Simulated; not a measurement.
We consider rock-salt CsF, described by PBE-D3(BJ) (PAW).

Total energies, extrapolated to zero smearing (they compare only within this program, potentials and cutoff; free atoms with spin allowed, lowest state found):

```tsv
system	energy (eV/atom)
rock-salt CsF, relaxed	-3240.9476
free Cs atom	-5670.0507
free F atom	-804.4392
```

Question: Work out the cohesive energy per atom.

Answer: E_coh = [1 × (-5670.0507) + 1 × (-804.4392)]/2 − (-3240.9476) = 3.70 eV/atom. The reference value is 3.69 ± 0.03 eV/atom (derived here from tabulated measurements, copied from a table, unchecked, brought to a static lattice with a Debye model, atoms in their spin–orbit ground levels; inputs from the CRC Handbook), a difference of +0.01 eV/atom.

The PAW data were made under PBE.
